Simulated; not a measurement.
Species: HO, SMILES `[OH+]` (charge 1, multiplicity 3).

**Question.** Give a relaxed geometry from B3LYP-D3(BJ)/def2-TZVP run with an electronic-structure code.

**Answer.** The end point of this relaxation (a diatomic, so the bond length alone fixes the geometry).
Z-matrix (Å, degrees):
```
O
H 1 1.0406
```
